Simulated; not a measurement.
Starting geometry of a relaxation: [BF3]+ (intended: bonds B1–F2, B1–F3, B1–F4), every atom displaced at random, sigma 0.20 A.

```xyz
4

B      0.0854     0.1332     0.2458
F     -1.2373    -0.4795    -0.0663
F      0.2673     1.2322    -0.4176
F      0.8846    -0.8859     0.2382
```
Charge +1, spin multiplicity 2.

Where does a relaxation with PBE0/def2-TZVP, unrestricted as run take it?

After 10 energy evaluations the energy has fallen by 18.6 kcal/mol and the intended bonds are there. The end point (C2v): minimum.

Final geometry:
```xyz
4

B      0.0329     0.1425    -0.0360
F     -1.1358    -0.5447     0.0425
F      0.3072     1.3229    -0.3342
F      0.7956    -0.9207     0.3278
```

At the end point <S²> = 0.76. Bonds are judged by distance (1.2 times the sum of covalent radii, 1.32 for bridging hydrogen, 1.5 where pieces are held stiffly; atoms across a flat four-ring of two O, N, S or halogen bridges, and doubly bridged s-block atoms, are not joined).
